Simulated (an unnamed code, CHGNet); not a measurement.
Lattice constant a (Å) of 28 elemental solids other than molecular ones, computed with the machine-learned potential CHGNet 0.3.0 (trained on PBE and PBE+U data) and with r²SCAN in the unnamed code (PAW). The set holds measured phases with no doubt noted on the run or the magnetic state but for the caveats below. 19 more of the class have both values but aren't in it, for one of these reasons: built or high-temperature cells, doubts on the run or the magnetic state, unlike cells, values of zero, layered or molecular crystals, cells that aren't cubic. Solids without a value at one level (not run, failed, or a magnetic order lost), or held back for tests, aren't counted.

All rows, in order of the shift (worked out from unrounded values):

```json
[
 {"solid": "diamond-structure Ge", "CHGNet 0.3.0": "5.758", "r²SCAN": "5.675", "shift (%)": "-1.46"},
 {"solid": "grey tin (α-Sn)", "CHGNet 0.3.0": "6.656", "r²SCAN": "6.566", "shift (%)": "-1.36"},
 {"solid": "fcc Ag", "CHGNet 0.3.0": "4.159", "r²SCAN": "4.104", "shift (%)": "-1.33"},
 {"solid": "fcc Al", "CHGNet 0.3.0": "4.044", "r²SCAN": "3.992", "shift (%)": "-1.29"},
 {"solid": "fcc Rh", "CHGNet 0.3.0": "3.847", "r²SCAN": "3.800", "shift (%)": "-1.22"},
 {"solid": "fcc Pd", "CHGNet 0.3.0": "3.953", "r²SCAN": "3.908", "shift (%)": "-1.13"},
 {"solid": "fcc Au", "CHGNet 0.3.0": "4.172", "r²SCAN": "4.125", "shift (%)": "-1.13"},
 {"solid": "fcc Cu", "CHGNet 0.3.0": "3.617", "r²SCAN": "3.577", "shift (%)": "-1.11"},
 {"solid": "fcc Pb", "CHGNet 0.3.0": "5.047", "r²SCAN": "4.994", "shift (%)": "-1.06"},
 {"solid": "fcc Pt", "CHGNet 0.3.0": "3.976", "r²SCAN": "3.940", "shift (%)": "-0.90"},
 {"solid": "fcc Ir", "CHGNet 0.3.0": "3.876", "r²SCAN": "3.844", "shift (%)": "-0.83"},
 {"solid": "bcc Nb", "CHGNet 0.3.0": "3.330", "r²SCAN": "3.303", "shift (%)": "-0.81"},
 {"solid": "fcc Ni", "CHGNet 0.3.0": "3.503", "r²SCAN": "3.478", "shift (%)": "-0.73"},
 {"solid": "bcc Ta", "CHGNet 0.3.0": "3.324", "r²SCAN": "3.305", "shift (%)": "-0.58"},
 {"solid": "bcc Mo", "CHGNet 0.3.0": "3.169", "r²SCAN": "3.151", "shift (%)": "-0.56"},
 {"solid": "bcc W", "CHGNet 0.3.0": "3.185", "r²SCAN": "3.169", "shift (%)": "-0.52"},
 {"solid": "bcc V", "CHGNet 0.3.0": "2.996", "r²SCAN": "2.982", "shift (%)": "-0.46"},
 {"solid": "diamond", "CHGNet 0.3.0": "3.573", "r²SCAN": "3.560", "shift (%)": "-0.35"},
 {"solid": "diamond-structure Si", "CHGNet 0.3.0": "5.461", "r²SCAN": "5.444", "shift (%)": "-0.30"},
 {"solid": "bcc Na", "CHGNet 0.3.0": "4.210", "r²SCAN": "4.223", "shift (%)": "+0.31"},
 {"solid": "bcc Fe", "CHGNet 0.3.0": "2.847", "r²SCAN": "2.866", "shift (%)": "+0.66"},
 {"solid": "fcc Ca", "CHGNet 0.3.0": "5.527", "r²SCAN": "5.568", "shift (%)": "+0.73"},
 {"solid": "bcc Ba", "CHGNet 0.3.0": "5.032", "r²SCAN": "5.070", "shift (%)": "+0.77"},
 {"solid": "fcc Sr", "CHGNet 0.3.0": "6.032", "r²SCAN": "6.101", "shift (%)": "+1.15"},
 {"solid": "bcc Li", "CHGNet 0.3.0": "3.409", "r²SCAN": "3.477", "shift (%)": "+2.00"},
 {"solid": "bcc K", "CHGNet 0.3.0": "5.237", "r²SCAN": "5.348", "shift (%)": "+2.13"},
 {"solid": "bcc Cs", "CHGNet 0.3.0": "6.016", "r²SCAN": "6.273", "shift (%)": "+4.27"},
 {"solid": "bcc Rb", "CHGNet 0.3.0": "5.486", "r²SCAN": "5.747", "shift (%)": "+4.76"}
]
```

The shift from CHGNet 0.3.0 to r²SCAN has a median of -0.57 %, and eight in ten lie between -1.30 % and +2.04 %; r²SCAN is the larger in 9 of 28.

The unnamed code's runs of these crystals have no spin polarisation, but for bcc Fe, fcc Ni. A magnetic state wasn't tried for fcc Pd, bcc V, fcc Pt, fcc Rh with meta-GGA or hybrid levels, which favour moments.

Density-functional runs with spin start from parallel moments for bcc Fe, parallel moments for fcc Ni.

Spin–orbit coupling is left out, also for the solids with elements from indium on (bcc Ta, fcc Pt, bcc Ba, grey tin (α-Sn), bcc W, fcc Ir, bcc Cs, fcc Pb, fcc Au); its size isn't shown.

The unnamed code's density-functional and Hartree–Fock values are scalar-relativistic unless marked +SOC, with PAW data made under PBE.

The unnamed code is a quantum-chemistry and plane-wave program.
